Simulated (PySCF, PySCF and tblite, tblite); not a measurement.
# 3-aminopentane (C₅H₁₃N): a path driven as pyramidal inversion, and NMR exchange

How fast is pyramidal inversion in 3-aminopentane (C₅H₁₃N) (`CCC(N)CC`), and when do the exchanging lines merge?

Programs: PySCF 2.14.0 with density-fitted response routines of our own, and tblite 0.8.0. All values are computed, except where a source is named. Atoms count from 0 throughout.

## 1. The molecule as given

19 atoms, charge 0, multiplicity 1; geometry from: force field or distance geometry start.

Bonds of the start (Å): C0–C1 1.51, C0–H6 1.10, C0–H7 1.10, C0–H8 1.09, C1–C2 1.55, C1–H10 1.11, C1–H9 1.10, C2–C4 1.53, C2–H11 1.09, C2–N3 1.48, C4–C5 1.52, C4–H14 1.09, C4–H15 1.10, C5–H16 1.10, C5–H17 1.09, C5–H18 1.10, N3–H12 1.01, N3–H13 1.02.

## 2. GFN2-xTB relaxation, start minimum

Job settings and geometry (Å):

```
{"job": {"xc": "GFN2-xTB", "basis": "xTB", "kind": "relax"}, "charge": 0, "multiplicity": 1}
C     -2.430200     0.635300     0.148200
C     -1.258600    -0.262700     0.449700
C      0.089300     0.231300    -0.121600
N      0.044900     0.273500    -1.596800
C      1.234800    -0.664500     0.360900
C      2.603600    -0.162600    -0.082100
H     -3.329300     0.284700     0.672000
H     -2.237100     1.670100     0.476900
H     -2.665200     0.645100    -0.918900
H     -1.475600    -1.280600     0.100200
H     -1.163100    -0.342600     1.548600
H      0.257300     1.252300     0.235800
H     -0.692800     0.897800    -1.897600
H     -0.190900    -0.657900    -1.950000
H      1.094300    -1.680100    -0.008800
H      1.219300    -0.713400     1.461600
H      3.392300    -0.795700     0.348400
H      2.718000    -0.185400    -1.167900
H      2.779100     0.864600     0.275200
```

The run is started by

```sh
> OMP_NUM_THREADS=1 python ens_run.py task.json out
```

The driver reads the study from task.json and runs its stages one after another.

What it wrote:

```text
step      E/eV     max force
  0    -550.96650    1.059
  1    -550.99951    0.259
  2    -551.00550    0.192
  3    -551.01156    0.125
  4    -551.01392    0.109
  5    -551.01588    0.077
  6    -551.01717    0.090
  7    -551.01876    0.112
  8    -551.02018    0.096
  9    -551.02152    0.097
 10    -551.02275    0.093
 11    -551.02397    0.081
 12    -551.02500    0.069
 13    -551.02571    0.055
 14    -551.02622    0.061
 15    -551.02667    0.053
 16    -551.02704    0.041
 17    -551.02731    0.035
 18    -551.02752    0.032
 19    -551.02772    0.033
 20    -551.02796    0.034
 21    -551.02820    0.036
 22    -551.02844    0.035
 23    -551.02868    0.040
 24    -551.02891    0.039
 25    -551.02909    0.028
 26    -551.02925    0.029
 27    -551.02939    0.025
 28    -551.02954    0.034
 29    -551.02968    0.030
 30    -551.02982    0.032
 31    -551.02996    0.026
 32    -551.03012    0.032
 33    -551.03026    0.030
 34    -551.03038    0.025
 35    -551.03050    0.029
 36    -551.03064    0.034
 37    -551.03080    0.041
 38    -551.03093    0.032
 39    -551.03101    0.023
 40    -551.03107    0.017
 41    -551.03112    0.016
 42    -551.03116    0.014
 43    -551.03118    0.010
 44    -551.03119    0.010
 45    -551.03121    0.011
 46    -551.03122    0.012
 47    -551.03124    0.009
 48    -551.03125    0.008
 49    -551.03126    0.007
 50    -551.03127    0.008
 51    -551.03128    0.008
 52    -551.03130    0.010
 53    -551.03132    0.011
 54    -551.03134    0.009
 55    -551.03136    0.009
 56    -551.03137    0.009
 57    -551.03139    0.009
 58    -551.03140    0.007
 59    -551.03141    0.008
 60    -551.03141    0.006
 61    -551.03142    0.005
 62    -551.03142    0.005
 63    -551.03143    0.005
 64    -551.03143    0.005
 65    -551.03144    0.005
 66    -551.03144    0.006
 67    -551.03145    0.005
 68    -551.03145    0.004
 69    -551.03145    0.003
 70    -551.03146    0.003
```

Gain 0.065 eV; displacement 0.07 Å root mean square.

## 3. Relaxed scan, inversion

Job settings and geometry (Å):

```
{"job": {"xc": "GFN2-xTB", "basis": "xTB", "coordinate": [["t", [13, 2, 12, 3], 0.3333333333333333], ["t", [2, 12, 13, 3], 0.3333333333333333], ["t", [12, 13, 2, 3], 0.3333333333333333]], "kind": "drive"}, "charge": 0, "multiplicity": 1}
C     -2.434110     0.644952     0.149021
C     -1.261109    -0.268367     0.488660
C      0.072550     0.211579    -0.117435
N      0.089953     0.226243    -1.571683
C      1.226217    -0.669773     0.375207
C      2.578290    -0.143138    -0.087751
H     -3.339716     0.295216     0.639444
H     -2.233632     1.661357     0.482211
H     -2.621285     0.664780    -0.923166
H     -1.469467    -1.279921     0.127969
H     -1.152133    -0.319569     1.573746
H      0.254998     1.243008     0.209062
H     -0.603747     0.871648    -1.930433
H     -0.127637    -0.698931    -1.929055
H      1.080427    -1.683253    -0.006652
H      1.200774    -0.715859     1.465760
H      3.374343    -0.822726     0.207460
H      2.580120    -0.040529    -1.168903
H      2.775361     0.832531     0.350102
```

What it wrote:

```text
point  coordinate     E/eV
  0    -27.600     -550.99321
  1    -19.000     -550.91042
  2     -9.700     -550.83167
  3     -0.000     -550.79986
  4      9.700     -550.83283
  5     18.900     -550.90882
  6     27.600     -550.99060
  7     35.300     -551.02917
```

The highest point is number 3, 4.5 kcal/mol above the first.

## 4. Nudged elastic band, leg 1

Changed since step 3:

```diff
@@ -1,2 +1,2 @@
-{"job": {"xc": "GFN2-xTB", "basis": "xTB", "coordinate": [["t", [13, 2, 12, 3], 0.3333333333333333], ["t", [2, 12, 13, 3], 0.3333333333333333], ["t", [12, 13, 2, 3], 0.3333333333333333]], "kind": "drive"}, "charge": 0, "multiplicity": 1}
+{"job": {"xc": "GFN2-xTB", "basis": "xTB", "kind": "neb"}, "charge": 0, "multiplicity": 1}
 C     -2.434110     0.644952     0.149021
```

What it wrote:

```text
image   E - E0 / eV
  0       0.0000
  1       0.0407
  2       0.2344
  3       0.0750
  4       0.0237
  5       0.0049
  6      -0.0001
```

The highest point is number 2, 5.4 kcal/mol above the first.

## 5. Saddle search, leg 1

Job settings and geometry (Å):

```
{"job": {"xc": "GFN2-xTB", "basis": "xTB", "kind": "saddle"}, "charge": 0, "multiplicity": 1}
C     -2.460108     0.621594     0.282476
C     -1.286828    -0.280966     0.641129
C      0.023264     0.191824    -0.027090
N     -0.057279     0.168649    -1.456461
C      1.202254    -0.670258     0.457261
C      2.540140    -0.128888    -0.030202
H     -3.380615     0.263310     0.738333
H     -2.278034     1.636637     0.629748
H     -2.592570     0.644868    -0.796251
H     -1.502706    -1.303944     0.325018
H     -1.146883    -0.288400     1.723842
H      0.195224     1.231357     0.273502
H     -0.034357     1.003227    -1.999142
H     -0.098107    -0.710064    -1.928958
H      1.058900    -1.684433     0.076888
H      1.199733    -0.715809     1.547313
H      3.349008    -0.794559     0.261595
H      2.538545    -0.038411    -1.114004
H      2.730418     0.854267     0.395004
```

What it wrote:

```text
step      E/eV     max force
  0    -550.79704   0.1010
  1    -550.79995   0.1941
  2    -550.79921   0.0604
  3    -550.80034   0.0801
  4    -550.80037   0.0555
  5    -550.80052   0.0884
  6    -550.80069   0.0014
lowest wavenumbers (cm-1): -754.3 86.3 102.4 186.1 188.3 209.4
```

Point group Cs; 1 imaginary mode, 754i cm⁻¹, carried by H12, H13, N3. Steps downhill from it reached both ends.

## 6. Shieldings, start: PBE/pcSseg-1

Job settings and geometry (Å):

```
{"job": {"kind": "nmr", "xc": "PBE", "basis": "pcSseg-1", "pop": false}, "charge": 0, "multiplicity": 1}
C     -2.434110     0.644952     0.149021
C     -1.261109    -0.268367     0.488660
C      0.072550     0.211579    -0.117435
N      0.089953     0.226243    -1.571683
C      1.226217    -0.669773     0.375207
C      2.578290    -0.143138    -0.087751
H     -3.339716     0.295216     0.639444
H     -2.233632     1.661357     0.482211
H     -2.621285     0.664780    -0.923166
H     -1.469467    -1.279921     0.127969
H     -1.152133    -0.319569     1.573746
H      0.254998     1.243008     0.209062
H     -0.603747     0.871648    -1.930433
H     -0.127637    -0.698931    -1.929055
H      1.080427    -1.683253    -0.006652
H      1.200774    -0.715859     1.465760
H      3.374343    -0.822726     0.207460
H      2.580120    -0.040529    -1.168903
H      2.775361     0.832531     0.350102
```

What it wrote:

```text
coarse grid: 14552 points
cycle   1  E = -252.5424900298  dE =  2.411e-01  |g| = 7.103e-01  |ddm| = 3.630e+00
cycle   2  E = -252.3405779760  dE =  2.019e-01  |g| = 1.140e+00  |ddm| = 1.871e+00
cycle   3  E = -252.6755897958  dE = -3.350e-01  |g| = 9.482e-02  |ddm| = 1.278e+00
cycle   4  E = -252.6772157392  dE = -1.626e-03  |g| = 4.351e-02  |ddm| = 1.300e-01
cycle   5  E = -252.6776308398  dE = -4.151e-04  |g| = 7.659e-03  |ddm| = 4.331e-02
cycle   6  E = -252.6776421302  dE = -1.129e-05  |g| = 2.700e-03  |ddm| = 8.791e-03
cycle   7  E = -252.6776436950  dE = -1.565e-06  |g| = 6.522e-04  |ddm| = 2.524e-03
final grid: 136872 points
cycle   8  E = -252.7260941265  dE = -5.522e-05  |g| = 1.748e-02  |ddm| = 4.855e-02
cycle   9  E = -252.7259797091  dE =  1.144e-04  |g| = 2.762e-02  |ddm| = 3.956e-02
cycle  10  E = -252.7261704061  dE = -1.907e-04  |g| = 1.631e-03  |ddm| = 2.556e-02
cycle  11  E = -252.7261709394  dE = -5.333e-07  |g| = 5.482e-04  |ddm| = 2.046e-03
cycle  12  E = -252.7261710064  dE = -6.703e-08  |g| = 6.142e-05  |ddm| = 5.293e-04
cycle  13  E = -252.7261710070  dE = -5.570e-10  |g| = 3.618e-05  |ddm| = 7.969e-05
cycle  14  E = -252.7261710073  dE = -2.929e-10  |g| = 6.863e-06  |ddm| = 3.298e-05
converged SCF energy = -252.7261710073

GIAO shielding tensors (ppm)
atom      isotropic    diamagn.    paramagn.     s11        s22        s33       span
  0 C      169.119     246.606     -77.487    154.975    168.333    184.049     29.074
  1 C      141.182     248.988    -107.806    125.859    131.716    165.972     40.112
  2 C      119.428     247.242    -127.815    107.141    118.556    132.586     25.444
  3 N      217.994     316.077     -98.083    168.152    213.104    272.727    104.575
  4 C      144.361     247.354    -102.993    129.624    138.030    165.429     35.805
  5 C      167.889     245.011     -77.122    154.179    165.808    183.682     29.503
  6 H       30.440      28.051       2.389     25.932     27.793     37.595     11.663
  7 H       30.992      30.388       0.604     26.916     28.878     37.183     10.267
  8 H       30.363      30.745      -0.382     25.835     30.042     35.212      9.376
  9 H       30.905      33.099      -2.194     26.709     31.339     34.668      7.959
 10 H       30.012      32.819      -2.807     24.995     30.343     34.700      9.705
 11 H       29.561      34.286      -4.725     26.671     28.812     33.202      6.531
 12 H       30.150      33.439      -3.289     23.468     28.057     38.924     15.456
 13 H       32.569      33.851      -1.281     26.971     29.363     41.375     14.404
 14 H       30.614      32.588      -1.975     26.550     30.924     34.367      7.817
 15 H       30.020      32.228      -2.208     25.006     30.436     34.618      9.612
 16 H       30.674      27.592       3.082     26.150     28.116     37.756     11.605
 17 H       29.410      29.423      -0.014     23.991     30.291     33.947      9.957
 18 H       30.889      29.519       1.370     26.766     28.774     37.127     10.361
```

It took 30 s on 1 thread of Arm Neoverse V1, shared host; peak memory 0.59 GiB.

This run: HOMO -5.22 eV, LUMO 0.50 eV; dipole 1.27 D.

## 7. Shieldings, saddle of leg 1: PBE/pcSseg-1

Job settings and geometry (Å):

```
{"job": {"kind": "nmr", "xc": "PBE", "basis": "pcSseg-1", "pop": false}, "charge": 0, "multiplicity": 1}
C     -2.458238     0.612659     0.273202
C     -1.282456    -0.286319     0.633295
C      0.028807     0.198249    -0.016666
N     -0.063238     0.185818    -1.445673
C      1.210147    -0.661027     0.476233
C      2.544153    -0.138629    -0.041340
H     -3.382514     0.225101     0.695612
H     -2.299483     1.618730     0.655847
H     -2.566879     0.669469    -0.807244
H     -1.484101    -1.304319     0.292121
H     -1.158254    -0.313741     1.717221
H      0.204049     1.235630     0.288728
H      0.029667     1.016639    -1.986156
H     -0.225776    -0.679298    -1.917229
H      1.061707    -1.686810     0.131075
H      1.217063    -0.671458     1.567542
H      3.359007    -0.787770     0.270974
H      2.531301    -0.095198    -1.127798
H      2.735038     0.862273     0.340258
```

What it wrote:

```text
coarse grid: 14552 points
cycle   1  E = -252.5300896042  dE =  2.744e-01  |g| = 7.290e-01  |ddm| = 3.650e+00
cycle   2  E = -252.3127074499  dE =  2.174e-01  |g| = 1.180e+00  |ddm| = 1.922e+00
cycle   3  E = -252.6690010391  dE = -3.563e-01  |g| = 9.206e-02  |ddm| = 1.349e+00
cycle   4  E = -252.6706032556  dE = -1.602e-03  |g| = 4.254e-02  |ddm| = 1.414e-01
cycle   5  E = -252.6709985655  dE = -3.953e-04  |g| = 6.991e-03  |ddm| = 3.974e-02
cycle   6  E = -252.6710082046  dE = -9.639e-06  |g| = 2.378e-03  |ddm| = 7.836e-03
final grid: 136872 points
cycle   7  E = -252.7192897022  dE = -4.280e-05  |g| = 1.753e-02  |ddm| = 4.455e-02
cycle   8  E = -252.7191709548  dE =  1.187e-04  |g| = 2.766e-02  |ddm| = 4.151e-02
cycle   9  E = -252.7193685203  dE = -1.976e-04  |g| = 1.215e-03  |ddm| = 2.686e-02
cycle  10  E = -252.7193688243  dE = -3.041e-07  |g| = 4.627e-04  |ddm| = 1.732e-03
cycle  11  E = -252.7193688729  dE = -4.851e-08  |g| = 5.424e-05  |ddm| = 4.268e-04
cycle  12  E = -252.7193688732  dE = -3.798e-10  |g| = 3.603e-05  |ddm| = 7.518e-05
cycle  13  E = -252.7193688735  dE = -2.727e-10  |g| = 4.451e-06  |ddm| = 2.963e-05
converged SCF energy = -252.7193688735

GIAO shielding tensors (ppm)
atom      isotropic    diamagn.    paramagn.     s11        s22        s33       span
  0 C      168.307     245.451     -77.143    154.430    166.581    183.912     29.483
  1 C      142.871     247.528    -104.658    130.033    133.753    164.825     34.792
  2 C      120.195     245.251    -125.056    101.123    118.824    140.639     39.517
  3 N      241.293     317.743     -76.451    171.364    247.910    304.605    133.241
  4 C      142.831     247.527    -104.696    130.035    133.636    164.821     34.785
  5 C      168.312     245.458     -77.146    154.430    166.598    183.908     29.478
  6 H       30.610      27.692       2.918     26.096     27.977     37.756     11.661
  7 H       31.035      29.827       1.209     26.920     28.926     37.260     10.340
  8 H       29.689      30.093      -0.405     24.884     30.177     34.005      9.120
  9 H       30.751      32.494      -1.744     26.561     31.091     34.601      8.040
 10 H       30.020      32.199      -2.179     25.000     30.319     34.741      9.741
 11 H       29.653      33.996      -4.343     26.969     28.873     33.116      6.146
 12 H       30.379      33.655      -3.276     24.859     25.145     41.132     16.273
 13 H       32.619      34.080      -1.461     26.007     28.546     43.306     17.299
 14 H       30.752      32.492      -1.739     26.562     31.094     34.602      8.040
 15 H       30.021      32.200      -2.179     25.002     30.321     34.740      9.738
 16 H       30.609      27.692       2.917     26.094     27.976     37.758     11.664
 17 H       29.689      30.095      -0.406     24.888     30.176     34.003      9.115
 18 H       31.036      29.829       1.207     26.922     28.925     37.261     10.339
```

Run time: 29 s. Hardware: 1 thread of Arm Neoverse V1, shared host; peak memory 0.59 GiB.

This run: HOMO -4.69 eV, LUMO 0.62 eV; dipole 0.49 D.

## 8. The path in numbers

Job settings and geometry (Å):

```
{"job": {"smiles": "CCC(N)CC", "charge": 0, "mult": 1, "motion": "inversion", "what": "nitrogen", "atoms": [3], "drives": [{"terms": [["t", [13, 2, 12, 3], 0.3333333333333333], ["t", [2, 12, 13, 3], 0.3333333333333333], ["t", [12, 13, 2, 3], 0.3333333333333333]], "neg": true, "n": 8}], "study": "path", "level": {"kind": "nmr", "xc": "PBE", "basis": "pcSseg-1"}, "fields": [60, 100, 400], "first": 1, "seed": 616, "kind": "path"}, "charge": 0, "multiplicity": 1}
C     -2.434110     0.644952     0.149021
C     -1.261109    -0.268367     0.488660
C      0.072550     0.211579    -0.117435
N      0.089953     0.226243    -1.571683
C      1.226217    -0.669773     0.375207
C      2.578290    -0.143138    -0.087751
H     -3.339716     0.295216     0.639444
H     -2.233632     1.661357     0.482211
H     -2.621285     0.664780    -0.923166
H     -1.469467    -1.279921     0.127969
H     -1.152133    -0.319569     1.573746
H      0.254998     1.243008     0.209062
H     -0.603747     0.871648    -1.930433
H     -0.127637    -0.698931    -1.929055
H      1.080427    -1.683253    -0.006652
H      1.200774    -0.715859     1.465760
H      3.374343    -0.822726     0.207460
H      2.580120    -0.040529    -1.168903
H      2.775361     0.832531     0.350102
```

What it wrote:

```text
stationary points (kcal/mol above the start)
  n  kind          group   xTB      DFT    lowest mode
  0  minimum      C1       0.00     0.00      76.8
  1  saddle       Cs       5.32     4.33    -754.3
  2  minimum      C1      -0.00     0.00      77.8

GFN2-xTB energies: T/K, barrier G, reaction G (kcal/mol), k forward, k back (1/s)
 150.00     4.08     0.00   3.52e+06   3.54e+06
 200.00     4.06     0.00   1.54e+08   1.56e+08
 250.00     4.02     0.00   1.58e+09    1.6e+09
 298.15     3.99     0.01   7.35e+09   7.42e+09
 350.00     3.96     0.01   2.45e+10   2.48e+10
 400.00     3.93     0.01   5.93e+10   5.98e+10
 500.00     3.88     0.01   2.09e+11   2.11e+11

PBE/pcSseg-1 + D3(BJ) energies: T/K, barrier G, reaction G (kcal/mol), k forward, k back (1/s)
 150.00     3.09     0.00   9.86e+07   9.98e+07
 200.00     3.06     0.00   1.88e+09    1.9e+09
 250.00     3.03     0.01   1.17e+10   1.18e+10
 298.15     3.00     0.01   3.93e+10   3.98e+10
 350.00     2.97     0.01   1.02e+11   1.04e+11
 400.00     2.94     0.01   2.07e+11   2.09e+11
 500.00     2.89     0.01    5.7e+11   5.76e+11
```

Barriers by level (kcal/mol; entropies in cal/(mol K)). Zero-point and thermal terms come from xTB in every row. ΔG‡ leaves symmetry out; the rate counts one path; effective ΔG‡, where given, is the barrier that would give that rate by Eyring's equation alone:

```tsv
level	ΔE‡	with zero-point	ΔH‡	ΔS‡	ΔG‡ (298 K)	ΔE of reaction	k at 298 K (1/s)	effective ΔG‡
GFN2-xTB	5.32	4.11	4.16	0.6	3.99	0.00	7.4e+09	3.99
PBE/pcSseg-1 + D3(BJ)	4.33	3.11	3.17	0.6	3.00	0.00	3.9e+10	3.00
```

Sites that the driver pairs across this motion, and where their lines would merge (no couplings; faster rotations or exchange between molecules can average them sooner):

```tsv
nucleus	sites: shielding (ppm)	proton frequency (MHz)	spread (Hz)	coalescence (K)	lines at 298 K
13C	C1: 141.2; C4: 144.4	60	48	67	1
13C	C1: 141.2; C4: 144.4	100	80	69	1
13C	C1: 141.2; C4: 144.4	400	320	73	1
13C	C0: 169.1; C5: 167.9	60	19	65	1
13C	C0: 169.1; C5: 167.9	100	31	66	1
13C	C0: 169.1; C5: 167.9	400	124	70	1
1H	H9: 30.91; H14: 30.61	60	18	65	1
1H	H9: 30.91; H14: 30.61	100	29	66	1
1H	H9: 30.91; H14: 30.61	400	117	70	1
1H	H6, H7, H8: 30.60; H16, H17, H18: 30.32	60	16	64	1
1H	H6, H7, H8: 30.60; H16, H17, H18: 30.32	100	27	66	1
1H	H6, H7, H8: 30.60; H16, H17, H18: 30.32	400	110	70	1
```

## 9. What came out

| quantity | value |
| --- | --- |
| barrier (PBE/pcSseg-1 + D3(BJ)) | ΔE‡ 4.3, ΔG‡(298 K) 3.0 kcal/mol |
| barrier (GFN2-xTB) | ΔE‡ 5.3 kcal/mol |
| rate at 298 K | 3.9e+10 s⁻¹ |
| end of the path | the start, renumbered or mirrored |
| coalescence of 13C C1 | 73 K at 400 MHz |

**Reading.** The barrier is 4.3 kcal/mol at the DFT level (xTB: 5.3); with thermal terms and the count of paths the DFT value gives a rate of 3.9e+10 s⁻¹ at 298 K. An error of 1.4 kcal/mol changes that rate tenfold. The 13C lines of C1 and its partners, 320 Hz apart at 400 MHz, merge at 73 K, so by this path alone the exchange at 298 K is fast for them; other paths were not followed. The moving atom is hydrogen and the barrier is narrow, so tunnelling, which is left out, should speed the exchange.
